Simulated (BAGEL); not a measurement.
# One shape, several levels: CS (carbon monosulfide)

Aim: a comparison of 4 runs (B3LYP/6-31G*, B3LYP/cc-pVTZ, PBE0/cc-pVTZ, RI-MP2/cc-pVTZ) of CS (carbon monosulfide). 

The calculation is run with BAGEL 1.2.2.

3 further runs of the same task are left out: 1 that didn't finish, 2 set aside as unsound or not needed.

### Step 1. The structure to begin with

CS has 2 atoms, charge 0, and is taken as a singlet. As SMILES, `[C-]#[S+]`. The bond length is the measured one.

Bond lengths: C1–S2 1.535 Å.

### Step 2. The energy at B3LYP/6-31G(d) (density fitting with qzvpp-jkfit, spherical functions) (run 1)

File calc.json:

```json
{ "bagel" : [

{
  "title" : "molecule",
  "basis" : "6-31gs.json",
  "df_basis" : "qzvpp-jkfit",
  "angstrom" : true,
  "geometry" : [
    { "atom" : "C", "xyz" : [    0.000000,    0.000000,    0.000000 ] },
    { "atom" : "S", "xyz" : [    0.000000,    0.000000,    1.534941 ] }
  ]
},
{
  "title" : "ks",
  "xc_func" : "b3lyp"
},
{
  "title" : "print",
  "file" : "orbitals.molden",
  "orbitals" : true
}

]}
```

The basis set 6-31G* is read from a file made from the Basis Set Exchange's data (not shown).

The run is started by

```
$ BAGEL_NUM_THREADS=1 BAGEL calc.json > calc.out
```

What it wrote:

```text
* using 1 threads per process

  ===============================================================
  ===============================================================

  *** Geometry ***

  { "atom" : "C", "xyz" : [      0.000000,      0.000000,      0.000000 ] },
  { "atom" : "S", "xyz" : [      0.000000,      0.000000,      2.900618 ] },

  Number of auxiliary basis functions:      203

  Since a DF basis is specified, we compute 2- and 3-index integrals:
    o Being stored without compression. Storage requirement is 0.002 GB

  Number of basis functions:       32
  Number of electrons      :       22

    * METHOD: MOLECULE                             0.03

  *** Kohn-Sham DFT ***

    * Removing 1913 points whose weight is below 1.00e-10
    * Grid points: 27899

  === Nuclear Repulsion ===
    33.0963940792

       - DIIS with orbital gradients will be used.

  === KS iteration (b3lyp / 6-31gs.json) ===
      0       -429.15678293          0.15961626           0.03
      1       -424.95987735          0.26002569           0.02
      2       -426.73444599          0.18879973           0.02
      3       -433.52124138          0.13108977           0.02
      4       -436.10481574          0.02619421           0.02
      5       -436.13084578          0.02416896           0.02
[... 9 lines of this table left out ...]
     15       -436.20487335          0.00000002           0.02
     16       -436.20487335          0.00000000           0.02
    * SCF iteration converged.

    * Permanent dipole moment:
           (    0.000000,    -0.000000,    -0.619399) a.u.

    * METHOD: KS                                   0.43

    * METHOD: PRINT                                0.00

  ===============================================================
```

It took 0.6 s on 1 thread of Arm Neoverse V2, shared host.

### Step 3. The energy at B3LYP/cc-pVTZ (density fitting with qzvpp-jkfit) (run 2)

File input.json:

```json
{ "bagel" : [

{
  "title" : "molecule",
  "basis" : "cc-pvtz.json",
  "df_basis" : "qzvpp-jkfit",
  "angstrom" : true,
  "geometry" : [
    { "atom" : "C", "xyz" : [       0.000000,       0.000000,       0.000000 ] },
    { "atom" : "S", "xyz" : [       0.000000,       0.000000,       1.534941 ] }
  ]
},

{
  "title" : "ks",
  "xc_func" : "b3lyp"
},

{
  "title" : "print",
  "file" : "orbitals.molden",
  "orbitals" : true
}

]}
```

The basis set cc-pVTZ is read from a file made from the Basis Set Exchange's data (not shown).

The run is started by

```
$ BAGEL_NUM_THREADS=1 BAGEL input.json > input.out
```

What it wrote:

```text
* using 1 threads per process

  ===============================================================
  ===============================================================

  *** Geometry ***

  { "atom" : "C", "xyz" : [      0.000000,      0.000000,      0.000000 ] },
  { "atom" : "S", "xyz" : [      0.000000,      0.000000,      2.900618 ] },

  Number of auxiliary basis functions:      203

  Since a DF basis is specified, we compute 2- and 3-index integrals:
    o Being stored without compression. Storage requirement is 0.007 GB

  Number of basis functions:       64
  Number of electrons      :       22

    * METHOD: MOLECULE                             0.04

  *** Kohn-Sham DFT ***

    * Removing 1913 points whose weight is below 1.00e-10
    * Grid points: 27899

  === Nuclear Repulsion ===
    33.0963940792

       - DIIS with orbital gradients will be used.

  === KS iteration (b3lyp / cc-pvtz.json) ===
      0       -413.32589497          0.14317825           0.05
      1       -421.25626177          0.24039317           0.04
      2       -424.75507581          0.15956300           0.04
      3       -433.10530740          0.09632664           0.04
      4       -435.81182438          0.04571445           0.04
      5       -436.07677536          0.03128349           0.04
[... 9 lines of this table left out ...]
     15       -436.25931581          0.00000004           0.04
     16       -436.25931581          0.00000000           0.04
    * SCF iteration converged.

    * Permanent dipole moment:
           (   -0.000000,    -0.000000,    -0.739419) a.u.

    * METHOD: KS                                   0.75

    * METHOD: PRINT                                0.01

  ===============================================================
```

Run time: 0.96 s. Hardware: 1 thread of Arm Neoverse V2, shared host.

Run 3 isn't shown in full; the table further down has it.

### Step 4. A single-point energy at RI-MP2/cc-pVTZ (density fitting with qzvpp-jkfit) (run 4)

File input.json:

```json
{ "bagel" : [

{
  "title" : "molecule",
  "basis" : "cc-pvtz.json",
  "df_basis" : "qzvpp-jkfit",
  "angstrom" : true,
  "geometry" : [
    { "atom" : "C", "xyz" : [    0.000000,    0.000000,    0.000000 ] },
    { "atom" : "S", "xyz" : [    0.000000,    0.000000,    1.534941 ] }
  ]
},
{
  "title" : "hf"
},
{
  "title" : "mp2",
  "ncore" : 6
}

]}
```

The basis set cc-pVTZ is read from a file made from the Basis Set Exchange's data (not shown).

The run is started by

```
$ BAGEL_NUM_THREADS=1 BAGEL input.json > input.out
```

What it wrote:

```text
* using 1 threads per process

  ===============================================================
  ===============================================================

  *** Geometry ***

  { "atom" : "C", "xyz" : [      0.000000,      0.000000,      0.000000 ] },
  { "atom" : "S", "xyz" : [      0.000000,      0.000000,      2.900618 ] },

  Number of auxiliary basis functions:      203

  Since a DF basis is specified, we compute 2- and 3-index integrals:
    o Being stored without compression. Storage requirement is 0.007 GB

[... 18 lines left out ...]
    * SCF iteration converged.
[... 1 line left out ...]
    * Permanent dipole moment:
[... 2 lines left out ...]
    * METHOD: HF                                   0.13

  *** RHF ***

  === Nuclear Repulsion ===
    33.0963940792

      * DIIS with orbital gradients will be used.

  === RHF iteration (cc-pvtz.json) ===
      0       -435.35263159          0.00000000           0.01
    * SCF iteration converged.

    * Permanent dipole moment:
           (    0.000000,    -0.000000,    -0.612886) a.u.

  === DF-MP2 calculation ===

    * freezing 6 orbitals
    * 3-index integral transformation done
    * assembly done

      MP2 correlation energy:   -0.3028187573      0.00

      MP2 total energy:       -435.6554503463

    * METHOD: MP2                                  0.02

  ===============================================================
```

Run time: 0.34 s. Hardware: 1 thread of Arm Neoverse V2, shared host.

### Step 5. The series

| run | level | frozen core orbitals | energy (Eh) | dipole moment (D) | HOMO energy (eV) | LUMO energy (eV) | wall time |
| --- | --- | --- | --- | --- | --- | --- | --- |
| 1 | B3LYP/6-31G* (density fitting with qzvpp-jkfit, spherical functions) | – | -436.204873 | 1.57 | -8.39 | -2.19 | 0.6 s |
| 2 | B3LYP/cc-pVTZ (density fitting with qzvpp-jkfit) | – | -436.259316 | 1.88 | -8.59 | -2.48 | 0.96 s |
| 3 | PBE0/cc-pVTZ (density fitting with qzvpp-jkfit) | – | -436.049640 | 1.86 | -8.85 | -2.26 | 0.89 s |
| 4 | RI-MP2/cc-pVTZ (density fitting with qzvpp-jkfit) | 6 | -435.655450 | – | – | – | 0.34 s |

### Step 6. Results

| quantity | value |
| --- | --- |
| run 4: total energy | -435.65545 Eh |
| run 4: correlation energy (6 core orbitals frozen) | -302.8 mEh |

Over runs 1, 2, 3 the dipole moment (its size) runs from 1.57 D (B3LYP/6-31G*) to 1.88 D (B3LYP/cc-pVTZ). Over runs 1, 2, 3 the HOMO–LUMO gap runs from 6.11 eV (B3LYP/cc-pVTZ) to 6.59 eV (PBE0/cc-pVTZ). Totals of different functionals can't be ranked against each other. All runs together took 2.8 s, the longest 0.96 s.
